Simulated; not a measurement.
Input:

Input:
```yaml
crystal:
  periodic: [false, false, false]
  atoms:
    - {symbol: C, position_ang: [1.33588083, 0.17663357, 0.00811228]}
    - {symbol: C, position_ang: [0.05820264, 0.43851080, -0.00811815]}
    - {symbol: H, position_ang: [2.26699010, 0.71990471, 0.00550453]}
    - {symbol: H, position_ang: [-0.25405481, 1.48851309, -0.03147361]}
    - {symbol: C, position_ang: [-1.05503693, -0.57138509, 0.00208581]}
    - {symbol: H, position_ang: [-0.66476666, -1.58771845, 0.02545578]}
    - {symbol: H, position_ang: [-1.69884812, -0.42434069, 0.87312388]}
    - {symbol: H, position_ang: [-1.68359975, -0.45891440, -0.88509024]}
basis:
  gaussian:
    orbitals: def2-TZVPD
hamiltonian:
  xc: {name: BLYP}
magnetization: {spin_polarized: true, initial_magnetization: 1}
output: {forces: true}
```

Task: Which total energy does the run end on?

Result: -117.20382 Eh (BLYP/def2-TZVPD). The basis has 156 functions.

It need not be the lowest isomer of its formula.
